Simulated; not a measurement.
Surface energy of relaxed, unreconstructed slabs of hcp Re (J/m²), each level at its own lattice constant:

```json
[
 {"face": "(0001)", "atoms in the slab": "6", "LDA": "3.09", "PBE": "2.63"},
 {"face": "(10-11)", "atoms in the slab": "12", "LDA": "3.81", "PBE": "3.33"},
 {"face": "(11-20)", "atoms in the slab": "20", "LDA": "?", "PBE": "3.13"}
]
```

Q: Estimate the withheld value from the ratio of LDA and PBE on the other faces.

A: Ratios: (0001) 1.175, (10-11) 1.144; mean 1.160. For the (11-20) face: 3.13 × 1.160 = 3.63 J/m². The run gives 3.65 J/m².

The lowest value belongs to the (0001) face at every level.

Levels without +SOC have no spin–orbit coupling.

The program's density-functional and Hartree–Fock values are scalar-relativistic unless marked +SOC, with PAW data made under PBE.

The program is a code for electronic structure.
